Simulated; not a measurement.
Reactions of `C=C=C(C)C`.

Gas-phase electronic energies from the program, PBE0-D4/def2-TZVP geometries. CCSD(T)/CBS is the MP2 limit (def2-TZVPP, def2-QZVPP) plus CCSD(T) − MP2 in def2-TZVPP, frozen cores. DFT in def2-TZVPP. B3LYP here is the variant with VWN-RPA as its local correlation; programs differ in this. One conformer a species, not always the lowest.

| reaction | CCSD(T)/CBS(def2) (eV) |
| --- | --- |
| `C=C=C(C)C` → `CC=C=CC` | 0.05 |
| `C=C=C(C)C` → `C=CC1CC1` | -0.08 |
| `C=C=C(C)C` → `C=C1CC1C` | ? |
| `C=C=C(C)C` → `C=C=CCC` | 0.12 |

Task: Fill in the missing values. (Best estimate.)

Result: The calculation gave: `C=C=C(C)C` → `C=C1CC1C`: +0.34 eV.

Largest T1 diagnostic: 0.011, for `C=C=C(C)C`.

Wall-clock times of runs on species here: CCSD(T)/def2-TZVPP single point (5 runs), 1.7 to 3.2 min each. They ran on 4 threads of various Arm Neoverse and Intel Xeon processors. Shared hosts; development build.
